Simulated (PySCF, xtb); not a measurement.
C₆H₆O, SMILES Oc1ccccc1.

GFN2-xTB run with xtb at its own geometry gives an orbital gap of 4.35 eV and a dipole moment of 1.51 D.

Geometry: TPSSh-D3(BJ)/def2-SVP. The values are those of a single conformer.

**Question.** What does HF/def2-TZVP (PySCF) give? (The exact figures need the calculation; the answer reports its results.)

**Answer.** gap 11.75 eV (levels -8.55 and 3.20 eV), dipole 1.40 D.
